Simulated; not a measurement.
C3H4F2 can be A, `F/C=C\CF`, or B, `C/C(F)=C\F`.

Gas-phase electronic energies from the program, PBE0-D4/def2-TZVP geometries. CCSD(T)/CBS is the MP2 limit (def2-TZVPP, def2-QZVPP) plus CCSD(T) − MP2 in def2-TZVPP, frozen cores. Double bonds are as drawn, so ΔE can hold a change between cis and trans. DFT in def2-TZVPP. B3LYP here is the variant with VWN-RPA as its local correlation; programs differ in this. One conformer a species, not always the lowest.

Q: Which is lower in electronic energy at CCSD(T)/CBS, and by how much? (Best estimate.)

A: The calculation gave: B, by 4.5 kJ/mol.

Q: Give E(B) − E(A) in kJ/mol with HF/def2-TZVPP, B3LYP-D4, LDA (SPW92), B2PLYP, CCSD/def2-TZVPP, PBE-D4, CCSD(T)/def2-SVP. (Best estimate.)

A: the program gave: HF/def2-TZVPP 0.0, B3LYP-D4 -7.2, LDA (SPW92) -17.7, B2PLYP -5.5, CCSD/def2-TZVPP -4.2, PBE-D4 -11.1, CCSD(T)/def2-SVP -10.3. None reverses the order clearly.

Q: Does the order hold for the free energy at 298.15 K (harmonic terms from PBE0-D4)? (Estimate.)

A: the program gave: Yes: G(B) − G(A) = -6.1 kJ/mol, for one conformer each.

Largest T1 diagnostic: 0.012.

In def2-TZVPP, CCSD(T) changes the Hartree–Fock value by −5.0 kJ/mol (the triples alone add −0.8 kJ/mol) and MP2 changes it by −4.5 kJ/mol. At CCSD(T), def2-SVP lies −5.8 kJ/mol from the extrapolated value and def2-TZVPP −0.5 kJ/mol.

Wall-clock times of runs on species here (9 atoms): PBE-D4/def2-TZVPP single point (2 runs), 2.3 to 3.6 s each; B3LYP-D4/def2-TZVPP single point (2 runs), 3.6 to 4.8 s each; PBE0-D4/def2-TZVP relaxation (2 runs), 16 to 64 s each; PBE0-D4/def2-TZVP vibrational analysis (2 runs), 1.8 to 3.1 min each. They ran on 2 threads (processor not recorded). The program was a development build.
